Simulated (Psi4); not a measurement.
# C6H14 (2-methylpentane) at DSD-PBEP86/6-31G(d) (density fitting for correlation, spherical functions), part 2 of 2

Psi4 1.11. Earlier steps stand in the parts before.

## Step 3: The distorted shape at the same level

run.py

```python
import numpy as np
from ase.calculators.psi4 import Psi4
from ase import Atoms

a = Atoms(['C', 'C', 'C', 'C', 'C', 'C', 'H', 'H', 'H', 'H', 'H', 'H', 'H', 'H', 'H', 'H', 'H', 'H', 'H', 'H'], positions=[
    [2.623271, -0.867428, -0.171266],
    [1.247151, -0.860768, 0.472174],
    [0.250581, -0.002258, -0.289966],
    [-1.124319, 0.130502, 0.358924],
    [-1.976509, 1.134162, -0.404166],
    [-1.844529, -1.206488, 0.465404],
    [2.577161, -1.253548, -1.193586],
    [3.326431, -1.489968, 0.386854],
    [3.039911, 0.142592, -0.221226],
    [1.324341, -0.492678, 1.502324],
    [0.877681, -1.888548, 0.543764],
    [0.126161, -0.403768, -1.305096],
    [0.803900, 1.302400, -0.452210],
    [-0.974649, 0.517242, 1.376434],
    [-2.951369, 1.272292, 0.070574],
    [-1.488079, 2.110482, -0.461256],
    [-2.152839, 0.790622, -1.428716],
    [-1.293839, -1.923938, 1.076864],
    [-2.834239, -1.082998, 0.912624],
    [-1.982479, -1.648768, -0.527006],
])
calc = Psi4(atoms=a, method='dsd-pbep86', basis='6-31G*', memory='2200MB', num_threads=1, charge=0, multiplicity=1, label='c6h14')
calc.psi4.set_options({'puream': True, 'e_convergence': 1e-09, 'd_convergence': 1e-08, 'scf_type': 'pk', 'dft_radial_points': 99, 'dft_spherical_points': 590, 'num_frozen_docc': 6})
a.calc = calc

print(f'energy: {a.get_potential_energy():.6f} eV')
```

The run is started by

```
$ python run.py
```

c6h14.dat:

```text
=> Loading Basis Set <=

    Name: 6-31G*
    Role: ORBITAL
    Keyword: BASIS

         ---------------------------------------------------------
                                   SCF
                              RKS Reference
                        1 Threads,   2098 MiB Core
         ---------------------------------------------------------

  ==> Geometry <==

    Molecular point group: c1
    Full point group: C1

    Geometry (in Angstrom), charge = 0, multiplicity = 1:

       Center              X                  Y                   Z               Mass
    ------------   -----------------  -----------------  -----------------  -----------------
         C            2.756899498971    -0.586999172143    -0.234624636256    12.000000000000
         C            1.380779498971    -0.580339172143     0.408815363744    12.000000000000
         C            0.384209498971     0.278170827857    -0.353324636256    12.000000000000
         C           -0.990690501029     0.410930827857     0.295565363744    12.000000000000
         C           -1.842880501029     1.414590827857    -0.467524636256    12.000000000000
         C           -1.710900501029    -0.926059172143     0.402045363744    12.000000000000
         H            2.710789498971    -0.973119172143    -1.256944636256     1.007825032230
         H            3.460059498971    -1.209539172143     0.323495363744     1.007825032230
         H            3.173539498971     0.423020827857    -0.284584636256     1.007825032230
         H            1.457969498971    -0.212249172143     1.438965363744     1.007825032230
         H            1.011309498971    -1.608119172143     0.480405363744     1.007825032230
         H            0.259789498971    -0.123339172143    -1.368454636256     1.007825032230
         H            0.937528498971     1.582828827857    -0.515568636256     1.007825032230
         H           -0.841020501029     0.797670827857     1.313075363744     1.007825032230
         H           -2.817740501029     1.552720827857     0.007215363744     1.007825032230
         H           -1.354450501029     2.390910827857    -0.524614636256     1.007825032230
         H           -2.019210501029     1.071050827857    -1.492074636256     1.007825032230
         H           -1.160210501029    -1.643509172143     1.013505363744     1.007825032230
         H           -2.700610501029    -0.802569172143     0.849265363744     1.007825032230
         H           -1.848850501029    -1.368339172143    -0.590364636256     1.007825032230

  Running in c1 symmetry.

  Rotational constants: A =      0.22013  B =      0.05767  C =      0.04943 [cm^-1]
  Rotational constants: A =   6599.35358  B =   1728.83394  C =   1481.87603 [MHz]
  Nuclear repulsion =  253.433620944585925

  Charge       = 0
  Multiplicity = 1
  Electrons    = 50
  Nalpha       = 25
  Nbeta        = 25

  ==> Algorithm <==

  SCF Algorithm Type is PK.
  DIIS enabled.
  MOM disabled.
  Fractional occupation disabled.
  Guess Type is SAD.
  Energy threshold   = 1.00e-09
  Density threshold  = 1.00e-08
  Integral threshold = 1.00e-12

  ==> Primary Basis <==

  Basis Set: 6-31G*
    Blend: 6-31G*
    Number of shells: 64
    Number of basis functions: 112
    Number of Cartesian functions: 118
    Spherical Harmonics?: true
    Max angular momentum: 2

  ==> DFT Potential <==

   => LibXC <=

    Version 7.1.2

   => Composite Functional: DSD-PBEP86 <=

    DSD-PBEP86 SCS Double Hybrid XC Functional (not dispersion corrected)

    Deriv               =              1
    GGA                 =           TRUE
    Meta                =          FALSE

    Exchange Hybrid     =           TRUE
    MP2 Hybrid          =           TRUE

   => Exchange Functionals <=

    0.2800     XC_GGA_X_PBE

   => Exact (HF) Exchange <=

    0.7200               HF

   => Correlation Functionals <=

    0.4400     XC_GGA_C_P86

   => MP2 Correlation <=

    MP2 SCS Hybrid      =           TRUE
    MP2 OS Alpha        =       0.510000
    MP2 SS Alpha        =       0.360000

   => LibXC Density Thresholds  <==

    XC_GGA_C_P86:  1.00E-15
    XC_GGA_X_PBE:  1.00E-15

   => Molecular Quadrature <=

    Radial Scheme          =       TREUTLER
    Pruning Scheme         =           NONE
    Nuclear Scheme         =       TREUTLER

    Blocking Scheme        =         OCTREE
    BS radius alpha        =              1
    Pruning alpha          =              1
    Radial Points          =             99
    Spherical Points       =            590
    Total Points           =        1076244
    Total Blocks           =           7281
    Max Points             =            256
    Max Functions          =            109
    Weights Tolerance      =       1.00E-15

  ==> Integral Setup <==

  Using in-core PK algorithm.
   Calculation information:
      Number of atoms:                  20
      Number of AO shells:              64
      Number of primitives:            146
      Number of atomic orbitals:       118
      Number of basis functions:       112

      Integral cutoff                 1.00e-12
      Number of threads:                 1

  Performing in-core PK
  Using 40049912 doubles for integral storage.
  We computed 1857612 shell quartets total.
  Whereas there are 2164240 unique shell quartets.

  ==> DiskJK: Disk-Based J/K Matrices <==

    J tasked:                  Yes
    K tasked:                  Yes
    wK tasked:                  No
    Memory [MiB]:             1200
    Schwarz Cutoff:          1E-12

  Cached 12.5% of DFT collocation blocks in 0.336 [GiB].

  Minimum eigenvalue in the overlap matrix is 3.8673651777E-03.
  Reciprocal condition number of the overlap matrix is 6.8084453766E-04.
    Using symmetric orthogonalization.

  ==> Pre-Iterations <==

  SCF Guess: Superposition of Atomic Densities via on-the-fly atomic UHF (no occupation information).

   -------------------------
    Irrep   Nso     Nmo
   -------------------------
     A        112     112
   -------------------------
    Total     112     112
   -------------------------

  ==> Iterations <==

                        Total Energy        Delta E     RMS |[F,P]|

   @RKS iter SAD:  -235.02015369223409   -2.35020e+02   0.00000e+00
   @RKS iter   1:  -235.79195773946901   -7.71804e-01   5.36789e-03 DIIS/ADIIS
   @RKS iter   2:  -235.93215293065106   -1.40195e-01   3.53072e-03 DIIS/ADIIS
   @RKS iter   3:  -236.01374114689023   -8.15882e-02   3.20019e-04 DIIS/ADIIS
   @RKS iter   4:  -236.01462910879366   -8.87962e-04   1.67365e-04 DIIS/ADIIS
   @RKS iter   5:  -236.01481643221683   -1.87323e-04   1.91051e-05 DIIS
   @RKS iter   6:  -236.01481967487413   -3.24266e-06   4.91002e-06 DIIS
   @RKS iter   7:  -236.01481990021594   -2.25342e-07   1.14460e-06 DIIS
   @RKS iter   8:  -236.01481991310018   -1.28842e-08   3.63695e-07 DIIS
   @RKS iter   9:  -236.01481991449273   -1.39255e-09   7.25289e-08 DIIS
   @RKS iter  10:  -236.01481991455393   -6.11919e-11   1.70444e-08 DIIS
   @RKS iter  11:  -236.01481991455609   -2.16005e-12   5.51853e-09 DIIS
  Energy and wave function converged.

  ==> Post-Iterations <==

   Electrons on quadrature grid:
      Ntotal   =   50.0000040310 ; deviation = 4.031e-06

    Orbital Energies [Eh]
    ---------------------

    Doubly Occupied:

       1A    -10.876185     2A    -10.854846     3A    -10.847811
       4A    -10.839634     5A    -10.837359     6A    -10.835229
       7A     -1.003909     8A     -0.943754     9A     -0.846474
      10A     -0.831573    11A     -0.737565    12A     -0.688032
      13A     -0.578400    14A     -0.557815    15A     -0.551215
      16A     -0.519086    17A     -0.499631    18A     -0.482956
      19A     -0.477839    20A     -0.453438    21A     -0.440201
      22A     -0.426722    23A     -0.409326    24A     -0.400931
      25A     -0.379185

    Virtual:

      26A      0.149123    27A      0.189770    28A      0.198879
      29A      0.212147    30A      0.238370    31A      0.248285
      32A      0.255046    33A      0.263407    34A      0.273454
      35A      0.282267    36A      0.293652    37A      0.295031
      38A      0.306836    39A      0.316052    40A      0.341889
      41A      0.360973    42A      0.381748    43A      0.388468
      44A      0.402739    45A      0.618990    46A      0.642244
      47A      0.649875    48A      0.652110    49A      0.683244
      50A      0.689954    51A      0.723262    52A      0.780520
      53A      0.818428    54A      0.839728    55A      0.857752
      56A      0.873290    57A      0.896745    58A      0.902360
      59A      0.931196    60A      0.979148    61A      0.994397
      62A      1.045516    63A      1.059926    64A      1.062079
      65A      1.075304    66A      1.080829    67A      1.087881
      68A      1.098214    69A      1.100021    70A      1.121842
      71A      1.126365    72A      1.143284    73A      1.147471
      74A      1.170711    75A      1.174371    76A      1.207497
      77A      1.305912    78A      1.456250    79A      1.570487
      80A      1.577411    81A      1.614194    82A      1.622381
      83A      1.721456    84A      1.776785    85A      1.851538
      86A      1.911982    87A      1.940611    88A      1.989290
      89A      2.040556    90A      2.120711    91A      2.133636
      92A      2.162238    93A      2.173806    94A      2.211834
      95A      2.220652    96A      2.234576    97A      2.310711
      98A      2.355888    99A      2.376290   100A      2.429885
     101A      2.465993   102A      2.482182   103A      2.556083
     104A      2.570450   105A      2.585727   106A      2.675972
     107A      2.745666   108A      2.753461   109A      2.818536
     110A      2.916112   111A      3.011509   112A      3.040970

    Final Occupation by Irrep:
              A
    DOCC [    25 ]
    NA   [    25 ]
    NB   [    25 ]

  @RKS Final Energy:  -236.01481991455609

   => Energetics <=

    Nuclear Repulsion Energy =            253.4336209445859254
    One-Electron Energy =                -818.5373858128803022
    Two-Electron Energy =                 339.8804110676259143
    DFT Exchange-Correlation Energy =     -10.7914661138876848
    Empirical Dispersion Energy =           0.0000000000000000
    VV10 Nonlocal Energy =                  0.0000000000000000
    Total Energy =                       -236.0148199145560852

Computation Completed

Properties will be evaluated at   0.000000,   0.000000,   0.000000 [a0]

Properties computed using the SCF density matrix

 Multipole Moments:

 ------------------------------------------------------------------------------------
     Multipole            Electronic (a.u.)      Nuclear  (a.u.)        Total (a.u.)
 ------------------------------------------------------------------------------------

 L = 1.  Multiply by 2.5417464519 to convert [e a0] to [Debye]
 Dipole X            :         -0.3239180            0.2520780           -0.0718400
 Dipole Y            :         -0.0493212           -0.1149154           -0.1642366
 Dipole Z            :          0.6470390           -0.5687430            0.0782960
 Magnitude           :                                                    0.1956142

 ------------------------------------------------------------------------------------

	total time  =         92 seconds =       1.53 minutes

   => Loading Basis Set <=

    Name: (6-31G* AUX)
    Role: RIFIT
    Keyword: DF_BASIS_MP2

	 --------------------------------------------------------
	                          DF-MP2
	      2nd-Order Density-Fitted Moller-Plesset Theory
	              RMP2 Wavefunction,   1 Threads

	 --------------------------------------------------------

   => Auxiliary Basis Set <=

  Basis Set: (6-31G* AUX)
    Blend: CC-PVDZ-RI
    Number of shells: 192
    Number of basis functions: 532
    Number of Cartesian functions: 606
    Spherical Harmonics?: true
    Max angular momentum: 3

	 --------------------------------------------------------
	                 NBF =   112, NAUX =   532
	 --------------------------------------------------------
	   CLASS    FOCC     OCC    AOCC    AVIR     VIR    FVIR
	   PAIRS       6      25      19      87      87       0
	 --------------------------------------------------------

	-----------------------------------------------------------
	 ==================> DF-MP2 Energies <====================
	-----------------------------------------------------------
	 Reference Energy          =    -236.0148199145560852 [Eh]
	 Singles Energy            =      -0.0000000000000000 [Eh]
	 Same-Spin Energy          =      -0.2074132441167119 [Eh]
	 Opposite-Spin Energy      =      -0.6785277505350864 [Eh]
	 Correlation Energy        =      -0.8859409946517983 [Eh]
	 Total Energy              =    -236.9007609092078894 [Eh]
	-----------------------------------------------------------
	 ================> DF-SCS-MP2 Energies <==================
	-----------------------------------------------------------
	 SCS Same-Spin Scale       =       0.3600000000000000 [-]
	 SCS Opposite-Spin Scale   =       0.5100000000000000 [-]
	 SCS Same-Spin Energy      =      -0.0746687678820163 [Eh]
	 SCS Opposite-Spin Energy  =      -0.3460491527728941 [Eh]
	 SCS Correlation Energy    =      -0.8833710486810076 [Eh]
	 SCS Total Energy          =    -236.8981909632370844 [Eh]
	-----------------------------------------------------------

    DSD-PBEP86 Energy Summary
    -------------------------
    DFT Reference Energy                  =  -236.0148199145560852
    Scaled MP2 Correlation                =    -0.4207179206549103
    @Final double-hybrid DFT total energy =  -236.4355378352109938

	total time  =          0 seconds =       0.00 minutes
```

The script printed:

```text
energy: -6433.738690 eV
```

Wall time 95 s (1 thread of Intel Xeon Platinum 8259CL at 2.50GHz (Skylake/Cascade Lake), shared host); peak memory 0.97 GiB.

## Step 4: Outcome

This closing draws on all 2 parts.

Level: DSD-PBEP86/6-31G* (density fitting for correlation, spherical functions), 6 core orbitals frozen.

```
                                                          quantity          value
                                         first shape: total energy  -236.47135 Eh
                    first shape: HOMO energy (SCF part's orbitals)      -10.79 eV
                    first shape: LUMO energy (SCF part's orbitals)        4.73 eV
                  first shape: HOMO–LUMO gap (SCF part's orbitals)       15.52 eV
                                     distorted shape: total energy  -236.43554 Eh
                distorted shape: HOMO energy (SCF part's orbitals)      -10.32 eV
                distorted shape: LUMO energy (SCF part's orbitals)        4.06 eV
              distorted shape: HOMO–LUMO gap (SCF part's orbitals)       14.38 eV
energy change with the C3–H13 bond stretched from 1.097 to 1.426 Å       0.975 eV
```

In words: With the C3–H13 bond stretched from 1.097 to 1.426 Å the energy rises by 0.97 eV (22.5 kcal/mol). The first shape isn't relaxed at this level, so the change isn't measured from a minimum.
